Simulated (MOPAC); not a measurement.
# MgHSCl (SMILES [SH][Mg][Cl]) at PM3

What is the adiabatic ionisation energy of MgHSCl at PM3? 

The calculation is run with MOPAC 23.2.5.

7 further runs of the same task are left out: 2 that didn't finish, 5 set aside as unsound or not needed.

## Step 1: The system as given

MgHSCl: 4 atoms, total charge 0, spin state singlet. SMILES: `[SH][Mg][Cl]`. All atoms were displaced at random from a relaxed shape. The run starts from this shape.

Bond lengths: S1–Mg2 2.288 Å, Mg2–Cl3 2.172 Å, S1–H4 1.372 Å. Angles: S1–Mg2–Cl3 179.1°, Mg2–S1–H4 92.5°.

## Step 2: A structure relaxation at PM3

Input file input.mop:

```
DISP MULLIK CYCLES=300 EF BONDS CHARGE=0 GNORM=0.01 PM3 AUX(PRECISION=9) THREADS=1
ClHMgS charge 0
[SH][Mg][Cl]
S -0.331244 1 1.575477 1 -0.516048 1
Mg -0.244056 1 -0.663486 1 -0.055313 1
Cl -0.194047 1 -2.792235 1 0.372039 1
H 0.819519 1 1.826490 1 0.188151 1
```

Run with:

```bash
$ mopac input.mop
```

input.out:

```text
MOPAC v23.2.5
PM3 CALCULATION RESULTS
[...]
 *  GNORM      - EXIT WHEN GRADIENT NORM DROPS BELOW 0.010
[...]
           Empirical Formula: H S Mg Cl  =     4 atoms
      MOLECULAR POINT GROUP   :   Cs
[...]
 CYCLE:     1 TIME:   0.008 TIME LEFT:  2.00D  GRAD.:    40.624 HEAT: -29.44549
[...]
 CYCLE:    59 TIME:   0.000 TIME LEFT:  2.00D  GRAD.:     0.013 HEAT: -42.14393
[...]
     SCF FIELD WAS ACHIEVED
[...]
                              SUM =        -42.14393 KCAL/MOL = FINAL HEAT OF FORMATION
          TOTAL ENERGY            =       -544.01622 EV
          ELECTRONIC ENERGY       =       -911.67379 EV
          CORE-CORE REPULSION     =        367.65757 EV
          COSMO AREA              =        110.47 SQUARE ANGSTROMS
          COSMO VOLUME            =         93.28 CUBIC ANGSTROMS
          GRADIENT NORM           =          0.01332          =       0.00666 PER ATOM
          IONIZATION POTENTIAL    =          9.347530 EV
          HOMO LUMO ENERGIES (EV) =         -9.348 -2.305
          NO. OF FILLED LEVELS    =          8
          MOLECULAR WEIGHT        =         92.8259         POINT GROUP:  Cs
[...]
                             CARTESIAN COORDINATES
   1    S       -0.257267362     1.516535485    -0.461289654
   2   Mg       -0.463909889    -0.803394481    -0.173803797
   3   Cl       -0.080526966    -2.552026359     0.403382042
   4    H        0.808650773     1.421313105     0.275293985
           Empirical Formula: H S Mg Cl  =     4 atoms
      MOLECULAR POINT GROUP   :   Cs
[...]
              NET ATOMIC CHARGES AND DIPOLE CONTRIBUTIONS
  ATOM NO.   TYPE          CHARGE      No. of ELECS.   s-Pop       p-Pop
    1          S          -0.272521        6.2725     1.91406     4.35847
    2         Mg           0.593283        1.4067     0.37874     1.02797
    3         Cl          -0.315470        7.3155     1.95581     5.35966
    4          H          -0.005291        1.0053     1.00529
 DIPOLE           X         Y         Z       TOTAL
 POINT-CHG.    -0.884    -0.444    -0.510     1.112
 HYBRID         0.525    -1.115     0.562     1.355
 SUM           -0.358    -1.559     0.052     1.601
[...]
 * JOB ENDED NORMALLY *
[...]
```

Run time: 0.16 s. Hardware: 1 thread of Arm Neoverse N1, shared host.

Steps, from the record of the run:

```tsv
step	energy from the first frame kept (eV)	largest force (eV/Å)
0	0.0000	1.0956
3	-0.3579	2.3363
6	-0.5300	0.3894
9	-0.5440	0.3109
12	-0.5473	0.0071
15	-0.5474	0.0285
18	-0.5477	0.0081
21	-0.5477	0.0052
24	-0.5477	0.0048
27	-0.5477	0.0049
30	-0.5478	0.0244
33	-0.5482	0.2050
36	-0.5494	0.1198
39	-0.5502	0.0543
42	-0.5505	0.0098
45	-0.5507	0.0050
48	-0.5507	0.0004
51	-0.5507	0.0004
54	-0.5507	0.0004
57	-0.5507	0.0004
58	-0.5507	0.0004
```

After the run. Bond lengths: S1–Mg2 2.347 Å, Mg2–Cl3 1.881 Å, S1–H4 1.299 Å. Angles: S1–Mg2–Cl3 159.8°, Mg2–S1–H4 86.0°.

## Step 3: The doublet cation: a structure relaxation at PM3

Input file mol.mop:

```
PM3 GNORM=0.05 CYCLES=300 UHF DOUBLET CHARGE=1 DISP THREADS=1 AUX(PRECISION=6)
ClHMgS

S     -0.257267 +1     1.516535 +1    -0.461290 +1
Mg    -0.463910 +1    -0.803394 +1    -0.173804 +1
Cl    -0.080527 +1    -2.552026 +1     0.403382 +1
H      0.808651 +1     1.421313 +1     0.275294 +1
```

Run with:

```bash
$ mopac mol.mop
```

mol.out:

```text
MOPAC v23.2.5
PM3 CALCULATION RESULTS
[...]
 *  GNORM      - EXIT WHEN GRADIENT NORM DROPS BELOW 0.050
[...]
           Empirical Formula: H S Mg Cl  =     4 atoms
      MOLECULAR POINT GROUP   :   Cs
[...]
 CYCLE:     1 TIME:   0.000 TIME LEFT:  2.00D  GRAD.:    63.724 HEAT:  159.5746
[...]
 CYCLE:    28 TIME:   0.000 TIME LEFT:  2.00D  GRAD.:     0.035 HEAT:  157.3779
[...]
     SCF FIELD WAS ACHIEVED
[...]
                              SUM =        157.37788 KCAL/MOL = FINAL HEAT OF FORMATION
          TOTAL ENERGY            =       -535.36414 EV
          ELECTRONIC ENERGY       =       -903.57838 EV
          CORE-CORE REPULSION     =        368.21424 EV
          COSMO AREA              =        111.25 SQUARE ANGSTROMS
          COSMO VOLUME            =         94.19 CUBIC ANGSTROMS
          GRADIENT NORM           =          0.03507          =       0.01754 PER ATOM
          IONIZATION POTENTIAL    =         15.025249 EV
          ALPHA SOMO LUMO (EV)    =        -15.717 -7.509
          BETA  SOMO LUMO (EV)    =        -15.025 -8.070
          NO. OF ALPHA ELECTRONS  =          8
          NO. OF BETA  ELECTRONS  =          7
          MOLECULAR WEIGHT        =         92.8259         POINT GROUP:  Cs
[...]
                             CARTESIAN COORDINATES
   1    S       -0.185909084     1.478636983    -0.386272206
   2   Mg       -0.658488934    -0.907937703    -0.320898373
   3   Cl       -0.006498006    -2.473430291     0.455952298
   4    H        0.922651554     1.682292233     0.262741569
           Empirical Formula: H S Mg Cl  =     4 atoms
      MOLECULAR POINT GROUP   :   Cs
[...]
              NET ATOMIC CHARGES AND DIPOLE CONTRIBUTIONS
  ATOM NO.   TYPE          CHARGE      No. of ELECS.   s-Pop       p-Pop
    1          S           0.338650        5.6614     1.87778     3.78357
    2         Mg           0.721335        1.2787     0.22875     1.04992
    3         Cl          -0.097899        7.0979     1.95617     5.14173
    4          H           0.037915        0.9621     0.96209
 DIPOLE           X         Y         Z       TOTAL
 POINT-CHG.    -1.312     3.868    -1.712     4.429
 HYBRID         0.478    -0.138     0.208     0.539
 SUM           -0.835     3.729    -1.505     4.107
[...]
                    (S**2)  =    0.785185
[...]
 * JOB ENDED NORMALLY *
[...]
```

Wall time 0.1 s (1 thread of Arm Neoverse N1, shared host).

The path in brief:

```tsv
step	energy from the first frame kept (eV)	largest force (eV/Å)
0	0.0000	2.2602
2	-0.0629	0.2662
4	-0.0663	0.0976
6	-0.0713	0.1332
8	-0.0755	0.0633
10	-0.0796	0.0733
12	-0.0874	0.0609
14	-0.0933	0.1745
16	-0.0950	0.0286
18	-0.0951	0.0060
20	-0.0951	0.0058
22	-0.0952	0.0046
24	-0.0952	0.0027
26	-0.0953	0.0037
27	-0.0953	0.0009
```

After the run. Bond lengths: S1–Mg2 2.434 Å, Mg2–Cl3 1.865 Å, S1–H4 1.301 Å. Angles: S1–Mg2–Cl3 140.0°, Mg2–S1–H4 107.8°.

## Step 4: What came out

At PM3:

```
                                                               quantity           value
                                    run 1, PM3: total energy at the end    -19.99223 Eh
                                              run 1, PM3: dipole moment          1.60 D
                                                run 1, PM3: HOMO energy        -9.35 eV
                                                run 1, PM3: LUMO energy        -2.31 eV
                                              run 1, PM3: HOMO–LUMO gap         7.04 eV
                                          run 1, PM3: heat of formation  -42.1 kcal/mol
                                doublet cation: total energy at the end    -19.67427 Eh
                             doublet cation: HOMO energy (over α and β)       -15.03 eV
                             doublet cation: LUMO energy (over α and β)        -8.07 eV
                                      doublet cation: heat of formation  157.4 kcal/mol
                                                   doublet cation: ⟨S²⟩           0.785
adiabatic ionisation energy (to the doublet cation, no zero-point term)        8.652 eV
```

The adiabatic ionisation energy (to the doublet cation, no zero-point term) is 8.65 eV (200 kcal/mol). The optimisation (run 1, PM3) took 58 steps and changed the energy by -0.551 eV. Mulliken charges (run 1, PM3) run from -0.54 on Cl3 to +0.94 on Mg2. The optimisation (doublet cation) took 27 steps and changed the energy by -0.095 eV.
